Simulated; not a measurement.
# Structure relaxation of Cu₃Ru

These are results of an electronic-structure code, DFT PBE, scalar-relativistic, plane waves, PAW, not measurements.

The start puts Cu₃Ru on the BiF3 (D0_3) structure type (Fm-3m, No. 225), with Ru in place of Bi, Cu in place of F, at a guessed volume.

The final relaxation ran on this input, with the default PAW datasets:

```yaml
crystal:
  lattice:
    - [0.0, 2.9373568621, 2.9373568621]
    - [2.9373568621, 0.0, 2.9373568621]
    - [2.9373568621, 2.9373568621, 0.0]
  atoms:
    - { symbol: Cu, position: [0.5, 0.5, 0.5] }
    - { symbol: Cu, position: [0.25, 0.25, 0.25] }
    - { symbol: Cu, position: [0.75, 0.75, 0.75] }
    - { symbol: Ru, position: [0.0, 0.0, 0.0] }
basis:
  ecutwfc: 420
kpoints:
  mp_grid: { grid: [14, 14, 14] }
hamiltonian:
  xc: pbe
scf:
  occupations: { method: gaussian, width: 0.1 }
output:
  forces: true
  stress: true
  eigenvalues: true
  write_density: true
  write_potential: true
  elf: true
  volumetric_format: npy
relax:
  adjacent_minimum: "off"
  f_tol: 0.01
  max_steps: 80
  cell: { stress_tol: 0.05 }
```

Launched as:

```bash
dft run input.yaml --threads 1 --pin off --max-ram 2560MiB --backend cpu --events-out ev --progress --plain --runs-dir out
```

The run took 61 s on 1 thread of Arm Neoverse V1, on a shared host, peak memory 0.47 GiB.

The program printed at the end:

```
SCF converged after 6 iterations
Free energy (F): -25752.882272 eV
Harris-Foulkes:  -25752.882272 eV  (|F-HF|=3.64e-12)
Internal energy: -25752.830443 eV  (E = F + TS)
E sigma→0 (E₀):  -25752.856358 eV
Entropy (-TS):   -0.051829 eV (-12.957 meV/atom)
Fermi energy:    17.622201 eV
--- Per-component energies (eV) ---
  E_band       = -1149.750003
  E_kinetic    = 1413.110613
  E_local      = -13776.700902  (includes V_loc(G=0)·N_el)
  E_nonlocal   = 1510.724413
  E_hartree    = 5928.935118
  E_xc         = -458.387855
  E_vxc        = -584.779209  (∫ρ·V_xc dr)
  E_paw        = -8445.805345  (= ΣΔE_a)
  E_vpaw       = -1569.975776  (= ΣTr[D̂ρ^β])
  E_aug_tail   = 0.000620  (compensation charges beyond the density's cutoff)
  E_ewald      = -11924.707105
  E_smearing   = -0.051829  (= −TS)
  E_closure    =  0.000000  (closes the sum)
  Σ components = -25752.882272   (vs F -25752.882272, Δ=0.00e0)
--- Forces (eV/Å), atoms counted from 1 ---
  atom   1  Cu     0.00000000     0.00000000     0.00000000
  atom   2  Cu     0.00000000     0.00000000     0.00000000
  atom   3  Cu     0.00000000     0.00000000     0.00000000
  atom   4  Ru     0.00000000     0.00000000     0.00000000
  max |Σ_I F_I| component: 5.55e-17 eV/Å
--- Stress (GPa, compression-positive) ---
        0.003089       0.000000       0.000000
        0.000000       0.003089       0.000000
        0.000000       0.000000       0.003089
  P = ⅓ Tr σ = 0.0031 GPa (0.031 kbar)
--- Relaxed structure (3 steps of the walk, 3 accepted, 1 SCFs on fresh bases) ---
  F+E_penalty+E_count = -25752.88227221 eV   max|allowed force component| = 1.712e-16 eV/Å   (the final SCF, on the basis selected at the relaxed cell)
  cell:  # Å, volume = 50.5567 Å³
    - [0.000000, 2.934830, 2.934830]
    - [2.934830, 0.000000, 2.934830]
    - [2.934830, 2.934830, 0.000000]
  atoms:
    - { symbol: Cu, position: [0.5, 0.5, 0.5] }
    - { symbol: Cu, position: [0.25, 0.25, 0.25] }
    - { symbol: Cu, position: [0.75, 0.75, 0.75] }
    - { symbol: Ru, position: [0.000000, 0.000000, 0.000000] }
```

Absolute energies hang on the potentials; compare differences alone.

The result has space group Fm-3m (No. 225). Cu on Wyckoff site b (1 atom of the primitive cell) has 8 Cu at 2.54 Å and 6 Ru at 2.93 Å; around Cu on Wyckoff site c (2 atoms of the primitive cell) lie 4 Cu at 2.54 Å, 4 Ru at 2.54 Å and 6 Cu at 2.93 Å; Ru has 8 Cu at 2.54 Å and 6 Cu at 2.93 Å.

Against the elements it lies at 0.34 eV/atom. Energies over the elements count from the elements' standard structures at the same level, with no empirical corrections.

The k mesh leaves about 4 meV/atom of noise in metals.

Symmetry constrained the relaxation, so the result can be a saddle point.